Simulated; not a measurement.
Program: an electronic-structure code.

Input:

```yaml
crystal:
  periodic: [false, false, false]
  atoms:
    - { symbol: "N", position_ang: [-1.03723, 0.6407, -0.769275] }
    - { symbol: Si, position_ang: [0.541188, 0.589985, -0.057861] }
    - { symbol: "N", position_ang: [0.78476, -1.062777, 0.435317] }
    - { symbol: H, position_ang: [-1.821234, 0.110094, -0.397515] }
    - { symbol: H, position_ang: [-1.327839, 1.382729, -1.395461] }
    - { symbol: H, position_ang: [0.745393, 1.368703, 1.223885] }
    - { symbol: H, position_ang: [0.738057, -1.811284, -0.250908] }
    - { symbol: H, position_ang: [1.468905, -1.27535, 1.156118] }
magnetization:
  spin_polarized: true
  initial_magnetization: 1
basis:
  gaussian: { orbitals: def2-SVP }
hamiltonian:
  xc: b3lyp
neb:
  order_check: false
  images: 9
  f_tol: 0.05
  max_iterations: 8
  initial_path: idpp
  final_atoms:
    - { symbol: "N", position_ang: [-1.03852628, 0.64139975, -0.76465637] }
    - { symbol: Si, position_ang: [0.54092329, 0.5908548, -0.05642626] }
    - { symbol: "N", position_ang: [0.78469322, -1.06227655, 0.43637937] }
    - { symbol: H, position_ang: [-1.82531776, 0.11770803, -0.38894312] }
    - { symbol: H, position_ang: [-1.32552979, 1.37301752, -1.40389598] }
    - { symbol: H, position_ang: [0.74866213, 1.36830467, 1.22569849] }
    - { symbol: H, position_ang: [1.4801747, -1.27616819, 1.14621216] }
    - { symbol: H, position_ang: [0.72692048, -1.81004002, -0.25006829] }
  n_images: 5
```

Launched with:

```bash
$ dft run input.yaml --threads 1 --pin off --max-ram 2048MiB --backend cpu --events-out ev --progress --plain --runs-dir out
```

**Question.** What does the program answer?

**Answer.** The input was rejected before any iteration.

```
Error: YAML parse error: error: line 34 column 3: unknown field `n_images`, expected one of images, spring, climbing, order_check, relax_end_points, f_tol, exx_force_gate, max_iterations, max_displacement, density_extrapolation, optimiser, initial_path, freeze_fraction, magnetization_jump, magnetization_bend, levels_near_fermi, parallel_images, constraints, final_atoms
  --> <input>:34:3
   |
32 |     - { symbol: H, position_ang: [1.4801747, -1.27616819, 1.1462121…
33 |     - { symbol: H, position_ang: [0.72692048, -1.81004002, -0.25006…
34 |   n_images: 5
   |   ^ unknown field `n_images`, expected one of images, spring, climbing, order_check, relax_end_points, f_tol, exx_force_gate, max_iterations, max_displacement, density_extrapolation, optimiser, initial_path, freeze_fraction, magnetization_jump, magnetization_bend, levels_near_fermi, parallel_images, constraints, final_atoms
```

The B3LYP/def2-SVP path search behind this (8 atoms in its input) lasted 0.02 s of wall time on one thread of Arm Neoverse V1. The host was shared, so the time is rough. The program was a development build.
